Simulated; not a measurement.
Born–Oppenheimer molecular dynamics of C$_{2}$H$_{7}$B (10 atoms, charge 0, multiplicity 1). It starts at the highest image of a converged band. Of that band: A structure lower than the last end lies on the path between it and the top, so the climb from that side starts below the end, which may itself be a saddle point or a shallow side well. Neighbouring images differ by up to 5.0 eV, so the band resolves the path poorly. A vibrational analysis at the climbing image gives one clearly imaginary mode, 1605i cm⁻¹: a first-order saddle point.

These are results of an electronic-structure code, RHF/6-31G*, not measurements.

```yaml
ensemble: NVE (velocity Verlet)
time_step: 0.5 fs
steps_asked: 200
starting_velocities_drawn_for: 100 K
seed: 7907
```

First frame:

```xyz
10
Properties=species:S:1:pos:R:3
B 0.370 0.422 -0.646
C 0.752 0.074 1.343
H -0.119 0.544 1.780
H 0.674 -1.006 1.355
H 1.641 0.380 1.884
H 1.284 0.618 0.194
C -1.087 -0.166 -0.690
H -1.184 -1.144 -0.224
H -1.753 0.510 -0.152
H -1.454 -0.234 -1.708
```

**Question.** What does the run give?

**Answer.** All steps were run.

```
steps done                                               : 200
time covered                                             : 100 fs
mean temperature over the second half                    : 1739 K
spread of the potential energy over the second half      : 5.6 meV per atom
mean potential energy of the second half above the start : -169.5 meV per atom
```

The conserved energy stayed within 0.27 meV per atom of its start (net change -0.026 meV per atom), so the integration is sound. The system heated up, since it started high on the potential surface and ran downhill. A run of 0.1 ps of so small a system gives no equilibrium averages. The orbitals stay closed-shell, which can raise the energy where a bond breaks towards radicals; this wasn't checked here.

**Question.** What happens to the structure?

**Answer.** The step under study would form C2–H6 and break B1–C2, B1–H6. These pairs go: C2–H6 1.38 → 1.03 Å, B1–C2 2.06 → 7.04 Å, B1–H6 1.26 → 8.00 Å. In the last frame they stand as after the step (other bonds may differ from the relaxed reactants and products). It ends as CH3B + CH4. Pairs count as bonded within 1.25 times the sum of covalent radii (0.12 Å more for H–H). This is one draw of velocities; another would differ in detail.

**Question.** How do temperature and energy run in time?

**Answer.** 
```csv
time (fs),T (K),potential energy less start (eV),conserved less start (meV/atom)
0.0,100,0.000,0.00
8.0,52,0.051,0.10
16.0,366,-0.274,0.14
24.0,1144,-1.080,-0.05
32.0,1449,-1.394,0.11
40.0,1741,-1.699,-0.17
48.0,1665,-1.616,0.18
56.0,1773,-1.732,-0.18
64.0,1691,-1.644,0.08
72.0,1737,-1.693,0.01
80.0,1771,-1.729,-0.10
88.0,1770,-1.727,-0.02
96.0,1743,-1.699,0.00
```

Run time: 85 s on 1 thread of Intel(R) Xeon(R) 6975P-C (Granite Rapids) (shared host), peak memory 0.11 GiB.
